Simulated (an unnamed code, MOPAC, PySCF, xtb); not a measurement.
Complex: HCl (SMILES Cl) (first 2 atoms) with H2S (SMILES S); geometry from B3LYP-D3(BJ)/def2-TZVP, rigid monomers moved along the line of their centres of mass till H2···S3 is 3.34 Å.
(charge 0, multiplicity 1):
```xyz
5

Cl     0.55359     0.18616    -0.62661
H      0.47257     0.34889     0.66054
S      0.20649     0.47764     3.99007
H     -0.92468    -0.24666     3.96723
H      0.97651    -0.61378     4.13341
```

Monomers are frozen at their geometry in the pair; levels with a basis set take the counterpoise correction. Rows marked so take none.

Correlated levels freeze the cores. Rows in 6-31G*, LANL2DZ carry no dispersion term and start afresh at each structure (6-31G* with six Cartesian d functions). MP2/6-31G* freezes PySCF's default core. LANL2DZ brings its own core potentials from Na on. The state that AM1 reach isn't checked.

Codes used: unnamed code (Gaussian orbitals); MOPAC for AM1 (differences of heats of formation); PySCF for 6-31G* rows, LANL2DZ rows, the dispersion terms; xtb for the GFN methods. Values without a source in brackets are computed.

| level | interaction energy (kcal/mol) |
|---|---|
| AM1 | -0.84 |
| GFN1-xTB | -1.20 |
| HF/6-31G* (no counterpoise) | -1.51 |
| PBE-D4/def2-TZVPPD | -2.17 |
| B3LYP/LANL2DZ (no counterpoise) | -1.85 |
| M06-2X/6-31G* (no counterpoise) | -1.94 |
| MP2/6-31G* | -1.72 |
| SCS-MP2/aug-cc-pV(T+d)Z | -1.70 |
| CCSD(T)/aug-cc-pV(T+d)Z | [?] |

Q: Fill in the missing entries.

A: 
- CCSD(T)/aug-cc-pV(T+d)Z, interaction energy (kcal/mol): -1.76

The unnamed code is an electronic-structure program.
